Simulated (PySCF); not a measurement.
An unknown is described by computed data only.

Formula: C4H5NO.

| Quantity | Value |
| --- | --- |
| UV, strongest line | among the 10 lowest singlet transitions: S9 at 8.97 eV (138 nm, f = 0.090) [TDDFT CAM-B3LYP/def2-SVPD] |
| 13C NMR | chemical shifts (computed TMS as zero) by class: 116.5 (1 C), 55.6 (1 C), 44.9 (1 C), 23.1 (1 C) ppm [GIAO KT2/pcSseg-2] |
| Polarisability | 53.1 au [CAM-B3LYP/def2-SVPD] |
| UV, first state | lowest singlet excitation: 7.25 eV (171 nm, f = 0.010) [TDDFT CAM-B3LYP/def2-SVPD] |
| Rotational structure | rotational constants A, B, C: 6.054, 3.245, 2.486 GHz [PBE0-D3(BJ)/def2-SVP] |
| Dipole | 4.07 D [CAM-B3LYP/def2-SVPD] |
| Valence photoelectron | vertical ionisation energy: 11.27 eV [ΔSCF CAM-B3LYP/def2-SVPD] |
| Triplet | lowest triplet excitation (Tamm–Dancoff): 6.01 eV [TDA CAM-B3LYP/def2-SVPD] |
| NMR, other nuclei | isotropic shieldings of nuclei other than C and H, by class: -19 (1 N), 265 (1 O) ppm [GIAO KT2/pcSseg-2] |

Gas-phase values; electronic properties from PySCF, density fitting. Levels stand in brackets. Geometry: PBE0-D3(BJ)/def2-SVP; no solvent, vibrations or thermal averaging. NMR values are class means; diastereotopic atoms form classes of their own.

Question: Propose a structure and show how it fits.

Answer: Numbering: `[CH3:1][C@@:2]1([C:3]#[N:4])[CH2:5][O:6]1`. Its formula, C4H5NO, gives 3 degrees of unsaturation: 1 ring and 2 π bonds in the structure found. 4 carbons fall into 4 classes; from least to most shielded: nitrile carbon [C3] (116.5 ppm), ring sp3 carbon bound to oxygen [C5] (55.6 ppm), ring sp3 carbon bound to oxygen [C2] (44.9 ppm), methyl carbon [C1] (23.1 ppm). The other shieldings belong to: -19 ppm, nitrile nitrogen [N4]; 265 ppm, epoxide oxygen [O6]. The first electron is taken from the HOMO, whose largest Löwdin shares are 0.54 on the epoxide oxygen, 0.11 on an sp3 carbon bound to oxygen, 0.11 on the nitrile nitrogen and 0.08 on the nitrile carbon. The optimised geometry has point group C1 and is an asymmetric top. Structure: `C[C@@]1(C#N)CO1`. Computed isomers that give other values at the same levels: `O=C=NC1CC1` (rotational constant A: 11.423 GHz; this holds for the one conformer computed); `Cc1ccon1` (13C chemical shifts (computed TMS as zero) by class: 155.1 (1 C), 154.9 (1 C), 102.9 (1 C), 12.3 (1 C) ppm); `N#C[C@H]1CCO1` (13C chemical shifts (computed TMS as zero) by class: 117.1 (1 C), 75.1 (1 C), 72.0 (1 C), 30.4 (1 C) ppm). The assignments are read from this structure; whether some other isomer fits the data as well wasn't checked. The mirror image fits equally.

Wall times with 11 atoms in the input: PBE0-D3(BJ)/def2-SVP geometry optimisation (2 runs), 15 to 44 s each; KT2/pcSseg-2 NMR shielding (3 runs), 36 s to 1.9 min each; TDDFT CAM-B3LYP/def2-SVPD, 1.9 min. They ran on one thread of Arm Neoverse N1 (where recorded). The times give a sense of scale, and aren't a controlled comparison. Some hosts were shared with other jobs.
